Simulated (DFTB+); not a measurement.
# C3H9O+ (SMILES C[O+](C)C): DFTB1

Aim: the energy change on altering one bond length of C3H9O+ at DFTB1, from 2 runs. 

The results are computed with DFTB+ 25.1.

3 further runs of the same task are left out: 3 set aside as unsound or not needed.

## Step 1: The system as given

C3H9O+: 13 atoms, total charge +1, spin state singlet. As SMILES, `C[O+](C)C`. The coordinates come from a PBE0-D4/def2-TZVP relaxation.

Bond lengths: C1–O2 1.464 Å, O2–C3 1.464 Å, O2–C4 1.464 Å, C1–H5 1.087 Å, C1–H6 1.087 Å, C1–H7 1.090 Å, C3–H8 1.087 Å, C3–H9 1.091 Å, C3–H10 1.087 Å, C4–H11 1.087 Å, C4–H12 1.087 Å, C4–H13 1.090 Å. Some angles: C1–O2–C3 113.9°, C1–O2–C4 113.9°, C3–O2–C4 113.9°, O2–C1–H5 106.5°, O2–C1–H6 106.5°, O2–C1–H7 109.1°, O2–C3–H8 106.5°, O2–C3–H9 109.1°, O2–C3–H10 106.5°, O2–C4–H11 106.5°.

## Step 2: Energy and gradient at DFTB1

Contents of start.gen:

```
13 C
C O H
   1  1     -0.494700      1.015500     -0.855300
   2  2     -0.350700     -0.022200      0.167600
   3  1      0.557300      0.342200      1.256900
   4  1     -0.115600     -1.361100     -0.376300
   5  3     -1.282300      0.680500     -1.524900
   6  3     -0.790400      1.922200     -0.334600
   7  3      0.455900      1.137400     -1.375400
   8  3      0.198700      1.288300      1.653100
   9  3      1.570900      0.424900      0.863200
  10  3      0.475500     -0.444300      2.002100
  11  3     -0.924500     -1.555900     -1.075100
  12  3     -0.158600     -2.047200      0.465200
  13  3      0.858200     -1.380400     -0.866700
```

Contents of dftb_in.hsd:

```
# DFTB1 energy and gradient
Geometry = GenFormat {
  <<< "start.gen"
}

Hamiltonian = DFTB {
  SCC = No
  SlaterKosterFiles = Type2FileNames {
    Prefix = "slakos/"
    Separator = ""
    Suffix = ".spl"
    LowerCaseTypeName = Yes
  }
  MaxAngularMomentum {
    C = "p"
    O = "p"
    H = "s"
  }
  Charge = 1
  Filling = Fermi {
    Temperature [K] = 300
  }
}

Analysis {
  PrintForces = Yes
}

Options {
  WriteResultsTag = Yes
}

ParserOptions {
  ParserVersion = 14
}
```

Run with:

```
$ dftb+ > dftb.out
```

The log of the run:

```text
|  DFTB+ development version (commit: a23bfb2)

Reading input file 'dftb_in.hsd'
Parser version: 14

--------------------------------------------------------------------------------
Reading SK-files:
./slakos/cc.spl
./slakos/co.spl
./slakos/ch.spl
./slakos/oo.spl
./slakos/oh.spl
./slakos/hh.spl
Done.

Processed input in HSD format written to 'dftb_pin.hsd'

Starting initialization...
--------------------------------------------------------------------------------
WARNING!
-> Dipole printed for a charged system : origin dependent quantity
OpenMP threads:              1
Chosen random seed:          294917653
Current stacksize:           unlimited
Mode:                        Static calculation
Self consistent charges:     No
Spin polarisation:           No
Nr. of up electrons:            13.000000
Nr. of down electrons:          13.000000
Periodic boundaries:         No
Electronic solver:           Relatively robust
Electronic temperature:              0.950045E-03 H      0.258520E-01 eV
Included shells:             C:  s, p
                             O:  s, p
                             H:  s
Extra options:
                             Mulliken analysis
                             Force calculation
Force type                   original

--------------------------------------------------------------------------------

***  Geometry step: 0

Total Energy:                      -11.6540093688 H         -317.1217 eV
Extrapolated to 0K:                -11.6540093688 H         -317.1217 eV
Total Mermin free energy:          -11.6540093688 H         -317.1217 eV
Force related energy:              -11.6540093688 H         -317.1217 eV

--------------------------------------------------------------------------------
--------------------------------------------------------------------------------
--------------------------------------------------------------------------------
Missing                                +       0.00 (100.0%)       0.00 (100.0%)
Total                                  =       0.00 (100.0%)       0.00 (100.0%)
--------------------------------------------------------------------------------
```

detailed.out:

```text
Fermi distribution function

 Total charge:     1.00000000

 Atomic gross charges (e)
 Atom           Charge
    1       0.05679791
    2       0.11152177
    3       0.05679208
    4       0.05679310
    5       0.08180239
    6       0.08185400
    7       0.07571200
    8       0.08183133
    9       0.07567392
   10       0.08185644
   11       0.08185322
   12       0.08183541
   13       0.07567644

Nr. of electrons (up):     26.00000000
Atom populations (up)
 Atom       Population
    1       3.94320209
    2       5.88847823
    3       3.94320792
    4       3.94320690
    5       0.91819761
    6       0.91814600
    7       0.92428800
    8       0.91816867
    9       0.92432608
   10       0.91814356
   11       0.91814678
   12       0.91816459
   13       0.92432356

l-shell populations (up)
 Atom Sh.   l       Population
    1   1   0       1.23246698
    1   2   1       2.71073511
    2   1   0       1.66226197
    2   2   1       4.22621627
    3   1   0       1.23245496
    3   2   1       2.71075297
    4   1   0       1.23244793
    4   2   1       2.71075896
    5   1   0       0.91819761
    6   1   0       0.91814600
    7   1   0       0.92428800
    8   1   0       0.91816867
    9   1   0       0.92432608
   10   1   0       0.91814356
   11   1   0       0.91814678
   12   1   0       0.91816459
   13   1   0       0.92432356

Orbital populations (up)
 Atom Sh.   l   m       Population  Label
    1   1   0   0       1.23246698  s
    1   2   1  -1       0.85660446  p_y
    1   2   1   0       0.86021374  p_z
    1   2   1   1       0.99391691  p_x
    2   1   0   0       1.66226197  s
    2   2   1  -1       1.19720257  p_y
    2   2   1   0       1.31389816  p_z
    2   2   1   1       1.71511553  p_x
    3   1   0   0       1.23245496  s
    3   2   1  -1       0.98502355  p_y
    3   2   1   0       0.83916603  p_z
    3   2   1   1       0.88656339  p_x
    4   1   0   0       1.23244793  s
    4   2   1  -1       0.75887535  p_y
    4   2   1   0       0.96192313  p_z
    4   2   1   1       0.98996048  p_x
    5   1   0   0       0.91819761  s
    6   1   0   0       0.91814600  s
    7   1   0   0       0.92428800  s
    8   1   0   0       0.91816867  s
    9   1   0   0       0.92432608  s
   10   1   0   0       0.91814356  s
   11   1   0   0       0.91814678  s
   12   1   0   0       0.91816459  s
   13   1   0   0       0.92432356  s

Fermi level:                        -0.0218961480 H           -0.5958 eV
Band energy:                       -11.8215069212 H         -321.6796 eV
TS:                                  0.0000000000 H            0.0000 eV
Band free energy (E-TS):           -11.8215069212 H         -321.6796 eV
Extrapolated E(0K):                -11.8215069212 H         -321.6796 eV
Output electrons (q):     26.0000000000

Energy H0:                         -11.8215069212 H         -321.6796 eV
Total Electronic energy:           -11.8215069212 H         -321.6796 eV
Repulsive energy:                    0.1674975524 H            4.5578 eV
Total energy:                      -11.6540093688 H         -317.1217 eV
Extrapolated to 0:                 -11.6540093688 H         -317.1217 eV
Total Mermin free energy:          -11.6540093688 H         -317.1217 eV
Force related energy:              -11.6540093688 H         -317.1217 eV

Non-constrained calculation

Non-SCC calculation

Total Forces
    1      0.002848800024     -0.008196538678      0.007271462042
    2     -0.007633440517     -0.000460829312      0.003657741456
    3     -0.005417396981     -0.002761536110     -0.009565006529
    4     -0.000052486226      0.010783979699      0.003486896693
    5     -0.003208442860     -0.000869029099     -0.004882137941
    6     -0.000620251535      0.005752063262      0.001452670869
    7      0.004332973254      0.001731945745     -0.003586108366
    8     -0.000117259862      0.005424683799      0.002487697795
    9      0.005737557441      0.000783054167     -0.000627866617
   10      0.001361886800     -0.003868012500      0.004361981985
   11     -0.003087474030     -0.002062466544     -0.004701777009
   12      0.001031213410     -0.004675359435      0.003547536977
   13      0.004824321084     -0.001581954994     -0.002903091356

Maximal derivative component:        0.107840E-01 au

Warning: dipole moment is not defined absolutely!
Dipole moment:   -0.05073397   -0.00318895    0.02422999 au
Dipole moment:   -0.12895290   -0.00810549    0.06158649 Debye
```

Run time: 0.06 s. Hardware: 1 thread of Intel Xeon Platinum 8375C at 2.90GHz (Ice Lake), shared host.

## Step 3: The distorted shape at the same level

Contents of mol.xyz:

```xyz
13

C     -0.776813     2.622141    -0.202636
O     -0.632813     1.584441     0.820264
C      0.275187     1.948841     1.909564
C     -0.115600    -1.361100    -0.376300
H     -1.564413     2.287141    -0.872236
H     -1.072513     3.528841     0.318064
H      0.173787     2.744041    -0.722736
H     -0.083413     2.894941     2.305764
H      1.288787     2.031541     1.515864
H      0.193387     1.162341     2.654764
H     -0.924500    -1.555900    -1.075100
H     -0.158600    -2.047200     0.465200
H      0.858200    -1.380400    -0.866700
```

Changes to dftb_in.hsd since step 2:

```diff
@@ -1,6 +1,5 @@
 # DFTB1 energy and gradient
-Geometry = GenFormat {
-  <<< "start.gen"
+Geometry = xyzFormat {
+  <<< "mol.xyz"
 }
-
 Hamiltonian = DFTB {
@@ -23,3 +22,2 @@
 }
-
 Analysis {
@@ -27,3 +25,2 @@
 }
-
 Options {
@@ -31,3 +28,2 @@
 }
-
 ParserOptions {
```

Run with:

```
$ dftb+ > dftb.out
```

The log of the run:

```text
|  DFTB+ development version (commit: a23bfb2)

Reading input file 'dftb_in.hsd'
Parser version: 14

--------------------------------------------------------------------------------
Reading SK-files:
./slakos/cc.spl
./slakos/co.spl
./slakos/ch.spl
./slakos/oo.spl
./slakos/oh.spl
./slakos/hh.spl
Done.

Processed input in HSD format written to 'dftb_pin.hsd'

Starting initialization...
--------------------------------------------------------------------------------
WARNING!
-> Dipole printed for a charged system : origin dependent quantity
OpenMP threads:              1
Chosen random seed:          294917726
Current stacksize:           unlimited
Mode:                        Static calculation
Self consistent charges:     No
Spin polarisation:           No
Nr. of up electrons:            13.000000
Nr. of down electrons:          13.000000
Periodic boundaries:         No
Electronic solver:           Relatively robust
Electronic temperature:              0.950045E-03 H      0.258520E-01 eV
Included shells:             C:  s, p
                             O:  s, p
                             H:  s
Extra options:
                             Mulliken analysis
                             Force calculation
Force type                   original

--------------------------------------------------------------------------------

***  Geometry step: 0

Total Energy:                      -11.5378191344 H         -313.9600 eV
Extrapolated to 0K:                -11.5378191344 H         -313.9600 eV
Total Mermin free energy:          -11.5378191344 H         -313.9600 eV
Force related energy:              -11.5378191344 H         -313.9600 eV

--------------------------------------------------------------------------------
--------------------------------------------------------------------------------
--------------------------------------------------------------------------------
Missing                                +       0.00 (100.0%)       0.00 (100.0%)
Total                                  =       0.00 (100.0%)       0.00 (100.0%)
--------------------------------------------------------------------------------
```

detailed.out:

```text
Fermi distribution function

 Total charge:     1.00000000

 Atomic gross charges (e)
 Atom           Charge
    1       0.06279500
    2      -0.57718998
    3       0.06279326
    4       0.59398668
    5       0.07979765
    6       0.07337892
    7       0.07467145
    8       0.07335639
    9       0.07463594
   10       0.07984718
   11       0.13354944
   12       0.13354442
   13       0.13483366

Nr. of electrons (up):     26.00000000
Atom populations (up)
 Atom       Population
    1       3.93720500
    2       6.57718998
    3       3.93720674
    4       3.40601332
    5       0.92020235
    6       0.92662108
    7       0.92532855
    8       0.92664361
    9       0.92536406
   10       0.92015282
   11       0.86645056
   12       0.86645558
   13       0.86516634

l-shell populations (up)
 Atom Sh.   l       Population
    1   1   0       1.23115298
    1   2   1       2.70605202
    2   1   0       1.77944627
    2   2   1       4.79774372
    3   1   0       1.23114123
    3   2   1       2.70606551
    4   1   0       1.37268836
    4   2   1       2.03332496
    5   1   0       0.92020235
    6   1   0       0.92662108
    7   1   0       0.92532855
    8   1   0       0.92664361
    9   1   0       0.92536406
   10   1   0       0.92015282
   11   1   0       0.86645056
   12   1   0       0.86645558
   13   1   0       0.86516634

Orbital populations (up)
 Atom Sh.   l   m       Population  Label
    1   1   0   0       1.23115298  s
    1   2   1  -1       0.85166850  p_y
    1   2   1   0       0.86149044  p_z
    1   2   1   1       0.99289308  p_x
    2   1   0   0       1.77944627  s
    2   2   1  -1       1.65236464  p_y
    2   2   1   0       1.39960583  p_z
    2   2   1   1       1.74577325  p_x
    3   1   0   0       1.23114123  s
    3   2   1  -1       0.98094805  p_y
    3   2   1   0       0.83799047  p_z
    3   2   1   1       0.88712699  p_x
    4   1   0   0       1.37268836  s
    4   2   1  -1       0.15555954  p_y
    4   2   1   0       0.88334940  p_z
    4   2   1   1       0.99441602  p_x
    5   1   0   0       0.92020235  s
    6   1   0   0       0.92662108  s
    7   1   0   0       0.92532855  s
    8   1   0   0       0.92664361  s
    9   1   0   0       0.92536406  s
   10   1   0   0       0.92015282  s
   11   1   0   0       0.86645056  s
   12   1   0   0       0.86645558  s
   13   1   0   0       0.86516634  s

Fermi level:                        -0.2425317519 H           -6.5996 eV
Band energy:                       -11.6611393846 H         -317.3157 eV
TS:                                  0.0000000000 H            0.0000 eV
Band free energy (E-TS):           -11.6611393846 H         -317.3157 eV
Extrapolated E(0K):                -11.6611393846 H         -317.3157 eV
Output electrons (q):     26.0000000000

Energy H0:                         -11.6611393846 H         -317.3157 eV
Total Electronic energy:           -11.6611393846 H         -317.3157 eV
Repulsive energy:                    0.1233202502 H            3.3557 eV
Total energy:                      -11.5378191344 H         -313.9600 eV
Extrapolated to 0:                 -11.5378191344 H         -313.9600 eV
Total Mermin free energy:          -11.5378191344 H         -313.9600 eV
Force related energy:              -11.5378191344 H         -313.9600 eV

Non-constrained calculation

Non-SCC calculation

Total Forces
    1      0.000806070280      0.000654474464      0.005154433146
    2     -0.006385532867     -0.020783252870     -0.003446127480
    3     -0.003061402636      0.003278401749     -0.002858230678
    4      0.010801243600     -0.066260969777     -0.026472313914
    5     -0.003246801655     -0.001346008622     -0.005094449196
    6     -0.001514219791      0.010396668545     -0.000529418107
    7      0.004455535456      0.001981337603     -0.003534783615
    8      0.001871773154      0.008222766286      0.006297625373
    9      0.005834688411      0.001049110975     -0.000624489684
   10      0.001382520432     -0.004383913481      0.004267822000
   11     -0.011255485205      0.023697032108      0.002228861647
   12     -0.003197262657      0.018552158869      0.018398886763
   13      0.003508873477      0.024942194152      0.006212183745

Maximal derivative component:        0.662610E-01 au

Warning: dipole moment is not defined absolutely!
Dipole moment:    0.28555458   -1.88995820   -0.74468749 au
Dipole moment:    0.72580741   -4.80379496   -1.89280695 Debye
```

Wall time 0.06 s (1 thread of Intel Xeon Platinum 8375C at 2.90GHz (Ice Lake), shared host).

## Step 4: Summary of results

Level: DFTB1.

```
                                                         quantity         value
                                        first shape: total energy  -11.65401 Eh
                                         first shape: HOMO energy      -7.43 eV
                                         first shape: LUMO energy       6.24 eV
                                       first shape: HOMO–LUMO gap      13.68 eV
                            first shape: largest force on an atom    0.583 eV/Å
                                    distorted shape: total energy  -11.53782 Eh
                                     distorted shape: HOMO energy      -7.39 eV
                                     distorted shape: LUMO energy      -5.81 eV
                                   distorted shape: HOMO–LUMO gap       1.57 eV
                        distorted shape: largest force on an atom    3.711 eV/Å
energy change with the O2–C4 bond stretched from 1.464 to 3.221 Å      3.162 eV
```

In words: With the O2–C4 bond stretched from 1.464 to 3.221 Å the energy rises by 3.16 eV (305 kJ/mol). The first shape isn't relaxed at this level, so the change isn't measured from a minimum. The largest force (first shape) is 0.58 eV/Å: the shape isn't a stationary point for this species at this level.
